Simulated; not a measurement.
# Relaxing Mg3As

Computed with DFT PBE, scalar-relativistic, plane waves, PAW. Cutoff 420 eV, Γ-centred k mesh, Gaussian smearing, no spin polarisation in the final step.

A relaxed cell is given with its space group left out.

```yaml
crystal:
  lattice:
    - [4.34152, 0.00000, 0.00000]
    - [0.00000, 4.34152, 0.00000]
    - [0.00000, 0.00000, 4.34152]
  atoms:
    - { symbol: Mg, position: [0.00000, 0.50000, 0.50000] }
    - { symbol: Mg, position: [0.50000, 0.00000, 0.50000] }
    - { symbol: Mg, position: [0.50000, 0.50000, 0.00000] }
    - { symbol: As, position: [0.00000, 0.00000, 0.00000] }
```

Energies over the elements count from the elements' standard structures at the same level, with no empirical corrections.

What space group does it have?

Pm-3m (No. 221). Conventional cell: a = 4.342 Å. Mg is coordinated by 4 As at 3.07 Å and 8 Mg at 3.07 Å; As is coordinated by 12 Mg at 3.07 Å.

What is its formation energy per atom?

-0.20 eV/atom.

Is it a metal?

Yes, bands cross the Fermi level on the 10×10×10 mesh.

The final run used a 10×10×10 mesh on its 4-atom cell and 0.10 eV smearing. The k mesh leaves about 4 meV/atom of noise in metals. The cell came from a trial start, so Mg3As may not exist in this structure.

Cost: 3 runs of about 0.43 core-minutes in all, on Arm Neoverse V1 (shared hosts).